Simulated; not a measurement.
Hydrogen abstraction

Start structure (Si₂H₆F, doublet), relaxed at PBE0-D4/def2-TZVP:

```
9
angstrom
H 0.7708 -1.7342 0.6167
Si 0.1740 -1.8646 -0.7327
F -0.4004 -0.4330 -1.1680
Si -0.0752 1.9831 1.0271
H -0.9519 -2.8274 -0.7183
H 1.1984 -2.2700 -1.7232
H -1.5263 1.8040 0.7687
H 0.1543 2.9546 2.1299
H 0.6564 2.3877 -0.1999
```

The step: SiH₃F ([F][SiH3]) + SiH₃ → SiH₂F ([F][SiH2]) + SiH₄; bonds formed: H1–Si4; bonds broken: H1–Si2. Basis: def2-TZVPP and def2-QZVPP; cores frozen in the correlated methods; orbitals are unrestricted. Extrapolation: Hartree–Fock as exp(−7.88 √X), correlation as X^−2.97. Energies below are by CCSD(T) at an estimated basis limit (MP2 extrapolated from triple and quadruple zeta, plus CCSD(T) − MP2 in triple zeta).

What are the electronic barrier and the energy of the step, from the start structure to the end structure? (Judge from chemistry; the value comes from the calculation.)

By the calculation: Barrier 0.588 eV; step energy 0.111 eV (uphill); reverse barrier, their difference, 0.477 eV. Barrier and step energy count from the start structure, the reverse barrier from the end structure.

The saddle point: One imaginary mode of 1018i cm⁻¹.
```csv
pair,start (Å),saddle (Å),end (Å)
H1–Si4,3.83,1.77,1.49
H1–Si2,1.48,1.76,3.41
```

Zero-point energy (harmonic, PBE0-D4): ZPE is 1.338 eV at the start and 1.236 eV at the saddle, so the barrier goes from 0.588 to 0.485 eV.

The T1 diagnostic stays at or below 0.015. ⟨S²⟩ of the unrestricted Hartree–Fock references: 0.75 to 0.78 (a pure state has 0.75). The start structure is not quite a true minimum (one mode of 38i cm⁻¹). The end structure is not quite a true minimum (one mode of 43i cm⁻¹).

Radical steps of this kind take place in plasma deposition and etching.

Labels in which every atom is bracketed show which atoms are joined, not bond orders.

For scale, one of the runs: CCSD(T)/def2-TZVPP, 199 basis functions, launched by `dft run in.yaml --threads 4 --pin off --events-out ev --progress --plain --max-ram 9574MiB`. The run took 2.2 min on 4 CPU threads of an Arm Neoverse V1 (shared host), with 5.7 GiB of host memory at its peak.
